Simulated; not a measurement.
Breaking the N1–H2 bond in NH (multiplicity 3 held). Energies count from the point at 1.042 Å.


U- levels take the lowest unrestricted solution at each point, which mixes spins at long bonds. Active spaces are followed from rest. Curves can end on different states.

Correlated levels freeze the cores.

Run with an electronic-structure code (Gaussian orbitals). Each number belongs to the level named beside it.

Energies in kcal/mol.

```json
[
 {"R (Å)": "0.834", "U-B3LYP/cc-pVTZ": "29.4", "U-CCSD/cc-pVTZ": "29.0", "CASSCF(6,5)/cc-pVTZ": "30.4", "SC-NEVPT2 on CASSCF(6,5)/cc-pVTZ": "30.2", "FIC-NEVPT4(SD) on CASSCF(6,5)/cc-pVTZ": "29.4", "FIC-MRCISD+Q on CASSCF(6,5)/cc-pVTZ": "29.2"},
 {"R (Å)": "0.938", "U-B3LYP/cc-pVTZ": "5.7", "U-CCSD/cc-pVTZ": "5.3", "CASSCF(6,5)/cc-pVTZ": "6.1", "SC-NEVPT2 on CASSCF(6,5)/cc-pVTZ": "5.9", "FIC-NEVPT4(SD) on CASSCF(6,5)/cc-pVTZ": "[?]", "FIC-MRCISD+Q on CASSCF(6,5)/cc-pVTZ": "5.5"},
 {"R (Å)": "1.042", "U-B3LYP/cc-pVTZ": "0.0", "U-CCSD/cc-pVTZ": "0.0", "CASSCF(6,5)/cc-pVTZ": "0.0", "SC-NEVPT2 on CASSCF(6,5)/cc-pVTZ": "0.0", "FIC-NEVPT4(SD) on CASSCF(6,5)/cc-pVTZ": "0.0", "FIC-MRCISD+Q on CASSCF(6,5)/cc-pVTZ": "0.0"},
 {"R (Å)": "1.146", "U-B3LYP/cc-pVTZ": "3.7", "U-CCSD/cc-pVTZ": "4.1", "CASSCF(6,5)/cc-pVTZ": "3.1", "SC-NEVPT2 on CASSCF(6,5)/cc-pVTZ": "3.6", "FIC-NEVPT4(SD) on CASSCF(6,5)/cc-pVTZ": "3.8", "FIC-MRCISD+Q on CASSCF(6,5)/cc-pVTZ": "3.9"},
 {"R (Å)": "1.250", "U-B3LYP/cc-pVTZ": "12.2", "U-CCSD/cc-pVTZ": "12.7", "CASSCF(6,5)/cc-pVTZ": "10.4", "SC-NEVPT2 on CASSCF(6,5)/cc-pVTZ": "11.7", "FIC-NEVPT4(SD) on CASSCF(6,5)/cc-pVTZ": "12.1", "FIC-MRCISD+Q on CASSCF(6,5)/cc-pVTZ": "12.2"},
 {"R (Å)": "1.407", "U-B3LYP/cc-pVTZ": "28.1", "U-CCSD/cc-pVTZ": "28.6", "CASSCF(6,5)/cc-pVTZ": "23.9", "SC-NEVPT2 on CASSCF(6,5)/cc-pVTZ": "26.8", "FIC-NEVPT4(SD) on CASSCF(6,5)/cc-pVTZ": "[?]", "FIC-MRCISD+Q on CASSCF(6,5)/cc-pVTZ": "27.5"},
 {"R (Å)": "1.563", "U-B3LYP/cc-pVTZ": "44.4", "U-CCSD/cc-pVTZ": "44.2", "CASSCF(6,5)/cc-pVTZ": "36.6", "SC-NEVPT2 on CASSCF(6,5)/cc-pVTZ": "41.3", "FIC-NEVPT4(SD) on CASSCF(6,5)/cc-pVTZ": "42.0", "FIC-MRCISD+Q on CASSCF(6,5)/cc-pVTZ": "42.2"},
 {"R (Å)": "1.823", "U-B3LYP/cc-pVTZ": "65.5", "U-CCSD/cc-pVTZ": "63.7", "CASSCF(6,5)/cc-pVTZ": "51.7", "SC-NEVPT2 on CASSCF(6,5)/cc-pVTZ": "59.6", "FIC-NEVPT4(SD) on CASSCF(6,5)/cc-pVTZ": "60.5", "FIC-MRCISD+Q on CASSCF(6,5)/cc-pVTZ": "60.7"},
 {"R (Å)": "2.084", "U-B3LYP/cc-pVTZ": "76.8", "U-CCSD/cc-pVTZ": "73.2", "CASSCF(6,5)/cc-pVTZ": "59.3", "SC-NEVPT2 on CASSCF(6,5)/cc-pVTZ": "69.6", "FIC-NEVPT4(SD) on CASSCF(6,5)/cc-pVTZ": "70.7", "FIC-MRCISD+Q on CASSCF(6,5)/cc-pVTZ": "70.9"},
 {"R (Å)": "2.396", "U-B3LYP/cc-pVTZ": "82.7", "U-CCSD/cc-pVTZ": "76.8", "CASSCF(6,5)/cc-pVTZ": "62.7", "SC-NEVPT2 on CASSCF(6,5)/cc-pVTZ": "74.5", "FIC-NEVPT4(SD) on CASSCF(6,5)/cc-pVTZ": "75.7", "FIC-MRCISD+Q on CASSCF(6,5)/cc-pVTZ": "76.0"},
 {"R (Å)": "2.813", "U-B3LYP/cc-pVTZ": "85.6", "U-CCSD/cc-pVTZ": "77.8", "CASSCF(6,5)/cc-pVTZ": "63.9", "SC-NEVPT2 on CASSCF(6,5)/cc-pVTZ": "76.4", "FIC-NEVPT4(SD) on CASSCF(6,5)/cc-pVTZ": "77.7", "FIC-MRCISD+Q on CASSCF(6,5)/cc-pVTZ": "78.0"},
 {"R (Å)": "3.334", "U-B3LYP/cc-pVTZ": "86.7", "U-CCSD/cc-pVTZ": "78.1", "CASSCF(6,5)/cc-pVTZ": "64.2", "SC-NEVPT2 on CASSCF(6,5)/cc-pVTZ": "76.9", "FIC-NEVPT4(SD) on CASSCF(6,5)/cc-pVTZ": "78.3", "FIC-MRCISD+Q on CASSCF(6,5)/cc-pVTZ": "78.6"},
 {"R (Å)": "4.168", "U-B3LYP/cc-pVTZ": "87.1", "U-CCSD/cc-pVTZ": "78.2", "CASSCF(6,5)/cc-pVTZ": "64.3", "SC-NEVPT2 on CASSCF(6,5)/cc-pVTZ": "77.0", "FIC-NEVPT4(SD) on CASSCF(6,5)/cc-pVTZ": "78.5", "FIC-MRCISD+Q on CASSCF(6,5)/cc-pVTZ": "78.7"}
]
```

Q: What belongs in the gaps?

A: 
- 0.938, FIC-NEVPT4(SD) on CASSCF(6,5)/cc-pVTZ: 5.6
- 1.407, FIC-NEVPT4(SD) on CASSCF(6,5)/cc-pVTZ: 27.3

Doubts at one or more of the structures used: a spin-contaminated determinant (U-B3LYP/cc-pVTZ, U-CCSD/cc-pVTZ); T1 above 0.05 (U-CCSD/cc-pVTZ).

The program is an electronic-structure code.
